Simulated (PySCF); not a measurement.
**Magnetisability: `C/C=N\NC`, C3H8N2**

Molfile (atoms numbered from 1):
```
C3H8N2
     RDKit          3D

 13 12  0  0  0  0  0  0  0  0999 V2000
   -2.0245   -0.2818   -0.1631 C   0  0  0  0  0  0  0  0  0  0  0  0
   -1.0252    0.6724    0.4299 C   0  0  0  0  0  0  0  0  0  0  0  0
    0.2335    0.6540    0.2844 N   0  0  0  0  0  0  0  0  0  0  0  0
    0.8639   -0.3115   -0.3975 N   0  0  0  0  0  0  0  0  0  0  0  0
    2.1998    0.0060   -0.8352 C   0  0  0  0  0  0  0  0  0  0  0  0
   -1.9126   -1.2739    0.2776 H   0  0  0  0  0  0  0  0  0  0  0  0
   -1.8774   -0.3766   -1.2417 H   0  0  0  0  0  0  0  0  0  0  0  0
   -3.0365    0.0671    0.0184 H   0  0  0  0  0  0  0  0  0  0  0  0
   -1.3946    1.4644    1.0637 H   0  0  0  0  0  0  0  0  0  0  0  0
    0.3193   -0.8779   -1.0459 H   0  0  0  0  0  0  0  0  0  0  0  0
    2.6711    0.5989   -0.0547 H   0  0  0  0  0  0  0  0  0  0  0  0
    2.7582   -0.9192   -0.9756 H   0  0  0  0  0  0  0  0  0  0  0  0
    2.2204    0.5787   -1.7709 H   0  0  0  0  0  0  0  0  0  0  0  0
  1  2  1  0
  2  3  2  0
  3  4  1  0
  4  5  1  0
  1  6  1  0
  1  7  1  0
  1  8  1  0
  2  9  1  0
  4 10  1  0
  5 11  1  0
  5 12  1  0
  5 13  1  0
M  END
```

Level of theory: GIAO PBE0/aug-pcSseg-1 magnetisability, rotational g tensor and spin-rotation constants, non-relativistic, gas phase (PySCF). Geometry: GFN2-xTB.

How diamagnetic is it, and how anisotropic?

Isotropic -783 × 10⁻³⁰ J/T², or -47.1 × 10⁻⁶ cm³/mol; principal values -883, -762, -703 × 10⁻³⁰ J/T², anisotropy 158 × 10⁻³⁰ J/T² (root of half the summed squared differences of the principal values). The susceptibility is in cgs units.

Split it along the inertial axes a, b, c into diamagnetic and paramagnetic parts about the centre of mass, with the quadrupole moment.


| axis | χ (10⁻⁶ cm³/mol) | diamagnetic (10⁻⁶ cm³/mol) | paramagnetic (10⁻⁶ cm³/mol) | summed x² of all electrons (Å²) | quadrupole Θ (D Å) |
| --- | --- | --- | --- | --- | --- |
| a | -45.1 | -151.3 | 106.3 | 113.6 | +5.39 |
| b | -44.0 | -527.3 | 483.3 | 25.0 | -1.42 |
| c | -52.3 | -587.7 | 535.3 | 10.7 | -3.98 |

Anisotropies 2χaa − χbb − χcc = +6.2 and 2χbb − χaa − χcc = +9.3 × 10⁻⁶ cm³/mol. Θ is traceless in Buckingham's convention.

And the rotational g tensor?


```tsv
axis	rotational constant (GHz)	g	nuclear part	electronic part
a	15.8694	-0.0986	0.6937	-0.7923
b	2.7986	-0.0135	0.6219	-0.6354
c	2.4756	-0.0005	0.6221	-0.6226
```
Asymmetric top; isotopes 12C, 1H, 14N; no vibrational averaging.

Time and hardware: the PySCF run behind this (13 atoms in its input) took 40 s (wall time) on one thread of Arm Neoverse N1, with a peak memory of 0.74 GiB. The host was shared, so the time is rough.
